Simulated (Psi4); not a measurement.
**One shape, several levels: C4H8Cl2 (SMILES CCC(Cl)CCl)**

We compute a comparison of 3 runs (BLYP/6-31G*, TPSS/6-31G*, r2SCAN/6-31G*) of C4H8Cl2. 

The calculation is run with Psi4 1.11.

2 further runs of the same task are left out: 2 set aside as unsound or not needed. Runs told in other sessions of the task aren't counted.

## 1. The system as given

C4H8Cl2 has 14 atoms, charge 0, and is taken as a singlet. SMILES: `CCC(Cl)CCl`. The C1–H9 distance was set to 1.637 Å, away from the relaxed value. At this shape a bond of the SMILES string is far longer than usual.

Bond lengths: C1–C2 1.517 Å, C2–C3 1.513 Å, C3–Cl4 1.800 Å, C3–C5 1.514 Å, C5–Cl6 1.784 Å, C1–H7 1.091 Å, C1–H8 1.093 Å, C2–H10 1.095 Å, C2–H11 1.095 Å, C3–H12 1.092 Å, C5–H13 1.088 Å, C5–H14 1.090 Å. Some angles: C1–C2–C3 113.9°, C2–C3–Cl4 110.5°, C2–C3–C5 114.2°, Cl4–C3–C5 105.9°, C3–C5–Cl6 110.8°, C1–C2–H10 110.6°, C1–C2–H11 109.9°, C3–C2–H10 108.5°, C3–C2–H11 106.8°, C2–C1–H7 110.7°. A long bond or contact: C1–H9 1.637 Å.

## 2. The energy at BLYP/6-31G(d) (spherical functions) (run 1)

Input file run.py:

```python
import psi4

psi4.set_memory(2200000000)
psi4.set_num_threads(1)
psi4.core.set_output_file('output.dat', False)

geom = psi4.geometry("""
0 1
C     -1.734685     0.438400     0.730155
C     -0.328165     0.902760     0.404125
C      0.680015    -0.221020     0.304895
Cl     0.295175    -1.290540    -1.091065
C      2.106075     0.240180     0.092555
Cl     2.713665     1.106100     1.528995
H     -2.411105     1.290470     0.817655
H     -1.758765    -0.103890     1.679245
H     -2.318500    -0.554400    -0.433290
H     -0.315875     1.464610    -0.535595
H      0.030755     1.581460     1.184285
H      0.630095    -0.865150     1.184885
H      2.767215    -0.607940    -0.069765
H      2.174115     0.921310    -0.755245
symmetry c1
""")

psi4.set_options({
    'basis': '6-31G*',
    'reference': 'rks',
    'puream': True,
    'e_convergence': 1e-09,
    'd_convergence': 1e-08,
    'scf_type': 'pk',
    'dft_radial_points': 99,
    'dft_spherical_points': 590,
})

energy_value, wavefunction = psi4.energy('blyp', return_wfn=True)
psi4.oeprop(wavefunction, 'DIPOLE', 'QUADRUPOLE', 'MULLIKEN_CHARGES')
print(f'blyp energy: {energy_value:.10f} Eh')
```

Launch:

```
$ python run.py
```

output.dat:

```text
[...]
  Running in c1 symmetry.
[...]
  Nuclear repulsion =  359.520307555226964
[...]
  Multiplicity = 1
[...]
  Nalpha       = 33
  Nbeta        = 33
[...]
    Number of basis functions: 108
[...]
   @RKS iter   1: -1076.87070584067510    5.27849e-02   9.06775e-03 DIIS/ADIIS
[...]
   @RKS iter  13: -1077.41994252859649   -2.50111e-12   6.84866e-09 DIIS
[...]
  @RKS Final Energy: -1077.41994252859649
   => Energetics <=
    Nuclear Repulsion Energy =            359.5203075552269638
    One-Electron Energy =               -2196.2639217906344129
    Two-Electron Energy =                 840.3631768242945554
    DFT Exchange-Correlation Energy =     -81.0395051174835004
    Empirical Dispersion Energy =           0.0000000000000000
    VV10 Nonlocal Energy =                  0.0000000000000000
    Total Energy =                      -1077.4199425285964935
[...]
 Multipole Moments:
 ------------------------------------------------------------------------------------
     Multipole            Electronic (a.u.)      Nuclear  (a.u.)        Total (a.u.)
 ------------------------------------------------------------------------------------
 L = 1.  Multiply by 2.5417464519 to convert [e a0] to [Debye]
 Dipole X            :          8.8649792           -8.9510248           -0.0860456
 Dipole Y            :         -2.2429894            2.5137985            0.2708091
 Dipole Z            :         -0.6877629            0.8239131            0.1361502
 Magnitude           :                                                    0.3150846
 L = 2.  Multiply by 1.3450342976 to convert [e a0^2] to [Debye ang]
 Quadrupole XX       :       -602.8929013          562.8279017          -40.0649996
 Quadrupole XY       :       -114.1311756          111.6333668           -2.4978088
[...]
```

On the terminal:

```text
blyp energy: -1077.4199425286 Eh
```

Run time: 29 s. Hardware: 1 thread of INTEL XEON PLATINUM 8581C at 2.10GHz (Emerald Rapids), shared host; peak memory 0.99 GiB.

## 3. Energy and gradient at TPSS/6-31G(d) (spherical functions) (run 2)

Input file c4h8cl2.py:

```python
import psi4

psi4.set_memory('2200 MB')
psi4.set_num_threads(1)
psi4.core.set_output_file('run.log', False)

m = psi4.geometry("""
0 1
C
C 1 1.516649
C 2 1.512995 1 113.86907
Cl 3 1.800189 2 110.46826 1 65.52366
C 3 1.513751 2 114.24561 1 -175.23909
Cl 5 1.783912 3 110.84264 2 67.03291
H 1 1.091432 2 110.66837 3 178.35757
H 1 1.093357 7 107.69623 2 121.53297
H 1 1.6371 7 108.02313 8 116.36476
H 2 1.094943 3 108.5035 5 61.11884
H 2 1.094581 10 106.84933 3 114.80628
H 3 1.091686 2 110.78794 11 70.67619
H 5 1.087548 3 110.85716 12 60.63386
H 5 1.089648 13 109.47462 3 -122.78948
symmetry c1
no_reorient
no_com
""")

psi4.set_options({
    'basis': '6-31G*',
    'reference': 'rks',
    'puream': True,
    'e_convergence': 1e-09,
    'd_convergence': 1e-08,
    'scf_type': 'pk',
    'dft_radial_points': 99,
    'dft_spherical_points': 590,
})

energy_value, wavefunction = psi4.gradient("TPSS", molecule=m, return_wfn=True)
psi4.oeprop(wavefunction, "QUADRUPOLE", "MULLIKEN_CHARGES", "DIPOLE")
print('gradient / Eh bohr^-1')
print(energy_value.np.round(6))
print(f'energy = {wavefunction.energy():.10f} Eh')
for k, v in sorted(psi4.core.scalar_variables().items()):
    print(f'{k:45s} {v:18.10f}')
```

Launch:

```
$ python c4h8cl2.py
```

run.log:

```text
[...]
  Running in c1 symmetry.
[...]
  Nuclear repulsion =  359.520294810099472
[...]
  Multiplicity = 1
[...]
  Nalpha       = 33
  Nbeta        = 33
[...]
    Number of basis functions: 108
[...]
   @RKS iter   1: -1077.17508776220211   -7.23165e-02   8.03543e-03 DIIS/ADIIS
[...]
   @RKS iter  13: -1077.60733778480562   -1.59162e-12   4.64352e-09 DIIS
[...]
  @RKS Final Energy: -1077.60733778480562
   => Energetics <=
    Nuclear Repulsion Energy =            359.5202948100994718
    One-Electron Energy =               -2196.2489045398906455
    Two-Electron Energy =                 840.3528140871175083
    DFT Exchange-Correlation Energy =     -81.2315421421321275
    Empirical Dispersion Energy =           0.0000000000000000
    VV10 Nonlocal Energy =                  0.0000000000000000
    Total Energy =                      -1077.6073377848056225
[...]
  -Total Gradient:
     Atom            X                  Y                   Z
    ------   -----------------  -----------------  -----------------
       1       -0.050579375248     0.025865006212     0.024798213411
       2       -0.011590471255    -0.000859508911     0.004464785114
       3        0.007342998927     0.003140719711     0.002202051575
       4       -0.012096568297     0.007799263613     0.000721981402
       5       -0.008967148816     0.003906290238    -0.004010036828
       6        0.013646077595    -0.005132232800    -0.004935882591
       7       -0.008379370140    -0.000352654122     0.004734715368
       8       -0.004271426544     0.006985871229     0.004931582782
       9        0.072446877121    -0.039506761822    -0.030969181701
      10       -0.002178088619    -0.002503369046    -0.001166581872
      11        0.005201208479    -0.002656764824     0.001209722191
      12        0.002617941566     0.001742849552     0.001260368668
[...]
```

Standard output:

```text
gradient / Eh bohr^-1
[[-0.050579  0.025865  0.024798]
 [-0.01159  -0.00086   0.004465]
 [ 0.007343  0.003141  0.002202]
 [-0.012097  0.007799  0.000722]
 [-0.008967  0.003906 -0.00401 ]
 [ 0.013646 -0.005132 -0.004936]
 [-0.008379 -0.000353  0.004735]
 [-0.004271  0.006986  0.004932]
 [ 0.072447 -0.039507 -0.030969]
 [-0.002178 -0.002503 -0.001167]
 [ 0.005201 -0.002657  0.00121 ]
 [ 0.002618  0.001743  0.00126 ]
 [-0.000493  0.003375 -0.001569]
 [-0.002701 -0.001799 -0.001681]]
energy = -1077.6073377848 Eh
CURRENT ENERGY                                  -1077.6073377848
CURRENT REFERENCE ENERGY                        -1077.6073377848
DD SOLVATION ENERGY                                 0.0000000000
DFT FUNCTIONAL TOTAL ENERGY                     -1077.6073377848
DFT TOTAL ENERGY                                -1077.6073377848
DFT VV10 ENERGY                                     0.0000000000
DFT XC ENERGY                                     -81.2315421421
GRID ELECTRONS ALPHA                               32.9999945994
GRID ELECTRONS BETA                                32.9999945994
GRID ELECTRONS TOTAL                               65.9999891988
NUCLEAR REPULSION ENERGY                          359.5202948101
ONE-ELECTRON ENERGY                             -2196.2489045399
PCM POLARIZATION ENERGY                             0.0000000000
PE ENERGY                                           0.0000000000
SCF ITERATION ENERGY                            -1077.6073377848
SCF ITERATIONS                                     13.0000000000
SCF TOTAL ENERGY                                -1077.6073377848
TWO-ELECTRON ENERGY                               840.3528140871
XC GRID RADIAL POINTS                              99.0000000000
XC GRID SPHERICAL POINTS                          590.0000000000
XC GRID TOTAL POINTS                           753761.0000000000
```

Run time: 84 s. Hardware: 1 thread of INTEL XEON PLATINUM 8581C at 2.10GHz (Emerald Rapids), shared host; peak memory 1 GiB.

## 4. Energy and gradient at r2SCAN/6-31G(d) (spherical functions) (run 3)

Input file job.json:

```json
{
 "schema_name": "qcschema_input",
 "schema_version": 1,
 "molecule": {
  "schema_name": "qcschema_molecule",
  "schema_version": 2,
  "symbols": ["C", "C", "C", "Cl", "C", "Cl", "H", "H", "H", "H", "H", "H", "H", "H"],
  "geometry": [-3.27807956, 0.82845593, 1.37979298, -0.62014197, 1.70596916, 0.76368557, 1.28504211, -0.41766727, 0.57616805, 0.55779991, -2.43876715, -2.06181403, 3.97990495, 0.45387442, 0.1749036, 5.12808364, 2.09022607, 2.8893818, -4.55632811, 2.43863487, 1.54514401, -3.32358417, -0.19632365, 3.17331315, -4.38133002, -1.04766416, -0.81879943, -0.59691724, 2.76771178, -1.01212786, 0.05811853, 2.98852628, 2.2379743, 1.19070698, -1.63489656, 2.23910814, 5.22927848, -1.1488401, -0.13183674, 4.10848191, 1.74102358, -1.42720621],
  "molecular_charge": 0,
  "molecular_multiplicity": 1,
  "fix_symmetry": "c1"
 },
 "driver": "gradient",
 "model": {
  "method": "r2scan",
  "basis": "6-31G*"
 },
 "keywords": {
  "puream": true,
  "e_convergence": 1e-09,
  "d_convergence": 1e-08,
  "scf_type": "pk",
  "dft_radial_points": 99,
  "dft_spherical_points": 590,
  "scf_properties": ["LOWDIN_CHARGES", "MAYER_INDICES", "MULLIKEN_CHARGES"]
 }
}
```

Launch:

```
$ psi4 --qcschema job.json -n 1 --memory 2200MB
```

stdout:

```text
[...]
  Running in c1 symmetry.
[...]
  Nuclear repulsion =  359.520307745678792
[...]
  Multiplicity = 1
[...]
  Nalpha       = 33
  Nbeta        = 33
[...]
    Number of basis functions: 108
[...]
   @RKS iter   1: -1076.98968507636800   -1.09139e-01   7.57664e-03 DIIS/ADIIS
[...]
   @RKS iter  13: -1077.37379969749895   -2.72848e-12   3.46188e-09 DIIS
[...]
  @RKS Final Energy: -1077.37379969749895
   => Energetics <=
    Nuclear Repulsion Energy =            359.5203077456787923
    One-Electron Energy =               -2196.0923936924054942
    Two-Electron Energy =                 840.1678176595779632
    DFT Exchange-Correlation Energy =     -80.9695314103503136
    Empirical Dispersion Energy =           0.0000000000000000
    VV10 Nonlocal Energy =                  0.0000000000000000
    Total Energy =                      -1077.3737996974989528
[...]
  -Total Gradient:
     Atom            X                  Y                   Z
    ------   -----------------  -----------------  -----------------
       1        0.021732073107     0.036934732492     0.045799941834
       2        0.007449409114     0.005741146467     0.009555574377
       3       -0.000103977927     0.001443615981    -0.003806299684
       4       -0.000928520571     0.004495428550     0.006604176245
       5       -0.001182816917     0.001829640538     0.004767608476
       6       -0.002806690401    -0.004245951529    -0.006854982614
       7        0.005306847284     0.002353019165     0.006999369570
       8        0.002824338603     0.007970545884     0.003459406796
       9       -0.031285085641    -0.054918702677    -0.064749886271
      10       -0.000138019298    -0.002099361524     0.002097578080
      11        0.001048379646    -0.002050471003    -0.004705186788
      12        0.000121191427     0.001443034177    -0.003018048514
[...]
```

Run time: 78 s. Hardware: 1 thread of INTEL XEON PLATINUM 8581C at 2.10GHz (Emerald Rapids), shared host; peak memory 1 GiB.

## 5. Overview of the runs

| run | level | task | energy (Eh) | dipole moment (D) | HOMO energy (eV) | LUMO energy (eV) | wall time |
| --- | --- | --- | --- | --- | --- | --- | --- |
| 1 | BLYP/6-31G* (spherical functions) | energy | -1077.419943 | 0.80 | -6.65 | -0.59 | 29 s |
| 2 | TPSS/6-31G* (spherical functions) | gradient | -1077.607338 | 0.85 | -7.00 | -0.58 | 84 s |
| 3 | r2SCAN/6-31G* (spherical functions) | gradient | -1077.373800 | 0.84 | -7.19 | -0.58 | 78 s |

## 6. Results

| quantity | value |
| --- | --- |
| run 3: total energy | -1077.37380 Eh |
| run 3: dipole moment | 0.84 D |
| run 3: HOMO energy | -7.19 eV |
| run 3: LUMO energy | -0.58 eV |
| run 3: HOMO–LUMO gap | 6.62 eV |
| run 3: largest force on an atom | 4.653 eV/Å |

**Reading.** The dipole moment (its size) runs from 0.80 D (BLYP/6-31G*) to 0.85 D (TPSS/6-31G*). The HOMO–LUMO gap runs from 6.06 eV (BLYP/6-31G*) to 6.62 eV (r2SCAN/6-31G*). Totals of different functionals can't be ranked against each other. In all runs a closed-shell determinant meets a far-stretched bond; if it breaks into open shells, such a determinant describes it badly, and no broken-symmetry solution was shown. All runs together took 3.2 min, the longest 84 s.
